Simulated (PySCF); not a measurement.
Gas-phase reaction: t-C2H2Cl2 + 2 C3H8 ⇌ 2 CH3Cl + 6 CH2

Method: PySCF energies plus ideal-gas RRHO corrections (1 bar). † marks an energy on the PBE0/def2-TZVP geometry and frequencies; other levels use their own. CCSD(T) freezes the core. Open shells (unrestricted): CH2 (multiplicity 3); the rest are closed-shell singlets. CCSD(T) isn't extrapolated to the basis-set limit; its ΔH°(298 K) is 2304.9 kJ in def2-SVP and 2328.3 kJ in def2-TZVPP. The harmonic model lacks anharmonicity and excited electronic states, which grow with temperature; levels with a mode under 35 cm⁻¹ are left out. Internal rotation in C3H8 is treated as a harmonic vibration of one conformer, which makes the entropy rough.

```csv
level,"ΔE electronic, kJ","ΔH°(298 K), kJ","ΔS°(298 K), J/K","ΔG°(1800 K), kJ"
BLYP/def2-TZVP†,2433,2310,813,823
CCSD(T)/def2-SVP†,2428,2305,813,818
CCSD(T)/def2-TZVPP†,2452,2328,813,842
HF/def2-TZVP†,1649,1525,813,39
PBE/def2-SVP,2585,2467,814,984
PBE0/def2-SVP†,2516,2393,813,906
r2SCAN/def2-TZVP†,2374,2250,813,764
LDA/def2-TZVP†,2933,2809,813,1323
ωB97M-V/def2-TZVP†,2528,2404,813,918
```
ΔH° is lowest at HF/def2-TZVP† and highest at LDA/def2-TZVP†. No reference value is set beside these.
